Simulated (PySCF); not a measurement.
We consider zinc-blende CdSe, described by G0W0@Hartree–Fock (PySCF, GTH pseudopotentials, Gaussian basis, analytic continuation).

The same calculation (at a fixed cell, not relaxed at this level and not confirmed as the measured one, 27.708 Å³/atom) with different numerical settings; throughout: k mesh 2×2×2:

```
run  basis  gap over the k-points evaluated (eV)
---  -----  ------------------------------------
1       DZ                                 2.473
2       TZ                                 2.651
3       QZ                            (withheld)
```

**Question.** Fill in the missing entries.

**Answer.** 
- 3, gap over the k-points evaluated (eV): 2.737

In the column gap over the k-points evaluated (eV) the first row differs from the last by -0.264 and the next to last by -0.086.

The last row is no converged limit: the 2×2×2 k mesh is coarse for GW and not extrapolated, and its finite-size error can exceed the basis changes shown. The rows show the trend with the basis at this mesh, not the gap of the bulk crystal.

Spin–orbit coupling is not included.
